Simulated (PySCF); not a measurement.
Match the calculated data to a structure.

All candidates are C3H7N.

| technique | computed result |
| --- | --- |
| Rotational structure | rotational constants A, B, C: 9.741, 8.520, 4.818 GHz [PBE0-D3(BJ)/def2-SVP] |
| UV, strongest line | among the 10 lowest singlet transitions: S6 at 8.54 eV (145 nm, f = 0.241) [TDDFT PBE0/def2-SVPD] |
| Triplet | lowest triplet excitation (Tamm–Dancoff): 4.68 eV [TDA PBE0/def2-SVPD] |
| Valence photoelectron | vertical ionisation energy: 9.71 eV [ΔSCF PBE0/def2-SVPD] |
| Couplings | largest of the computed one-bond spin–spin couplings (means over like bonds): 13C–1H +133.7 (×3), 13C–1H +132.5 (×3), 13C–13C +49.7, 15N–1H -46.7, 13C–13C +38.3, 15N–13C -3.9 Hz [B3LYP/pcJ-1, spin–dipole term left out for some pairs] |
| Dipole | 2.50 D [PBE0/def2-SVPD] |

Electronic properties: PySCF, gas phase, density fitting. Levels stand in brackets. Isolated species at its PBE0-D3(BJ)/def2-SVP geometry, gas phase.

Question: Which candidate is it?
A. `CC(C)=N`
B. `C=CCN`
C. `C=NCC`

Answer: A. It is `CC(C)=N`. Numbering: `[CH3:1][C:2]([CH3:3])=[NH:4]`. Its formula, C3H7N, gives 1 degree of unsaturation: 0 rings and 1 π bond in the structure found. The couplings run between: +133.7 Hz, methyl carbon [C1] and its hydrogen (with 2 like pairs); +132.5 Hz, methyl carbon [C3] and its hydrogen (with 2 like pairs); +49.7 Hz, methyl carbon [C1] and imine carbon [C2]; -46.7 Hz, imine nitrogen [N4] and its hydrogen; +38.3 Hz, imine carbon [C2] and methyl carbon [C3]; -3.9 Hz, imine nitrogen [N4] and imine carbon [C2]. The first electron is taken from the HOMO, whose largest Löwdin shares are 0.62 on the imine nitrogen, 0.12 on the imine carbon, 0.09 on the N–H hydrogen and 0.08 on a methyl carbon. The optimised geometry has point group Cs and is an asymmetric top.

The others, at the same levels:
- `C=CCN` fails: its computed vertical ionisation energy is 9.24 eV (against 9.71 eV), lowest triplet excitation (Tamm–Dancoff) is 4.35 eV (against 4.68 eV) and strongest line among the 10 lowest singlet transitions is S3 at 7.28 eV (170 nm, f = 0.165) (against S6 at 8.54 eV).
- `C=NCC` fails: its computed lowest triplet excitation (Tamm–Dancoff) is 4.04 eV (against 4.68 eV), rotational constant A is 24.847 GHz (against 9.741 GHz) and smallest rotational constant is 4.457 GHz (against 4.818 GHz).

Each candidate is one conformer, not necessarily the lowest. Dipoles, sizes and rotational constants follow the conformer. The torsions of the flexible species, by atom-mapped SMILES:
- `[CH2:1]=[CH:2][CH2:3][NH2:4]`: C1–C2–C3–N4 128°, H–N4–C3–C2 -68°, H–N4–C3–C2 174°
- `[CH2:1]=[N:2][CH2:3][CH3:4]`: C1–N2–C3–C4 -122°

Wall-clock times with 11 atoms in the input: PBE0-D3(BJ)/def2-SVP geometry optimisation (2 runs), 9.1 to 29 s each; B3LYP/pcJ-1 indirect spin-spin coupling, 20 s; TDDFT PBE0/def2-SVPD (3 runs), 20 to 48 s each. They ran on one thread of Arm Neoverse N1 or Arm Neoverse V1 (where recorded). This isn't a like-for-like benchmark. Some hosts were shared, so the times are rough.
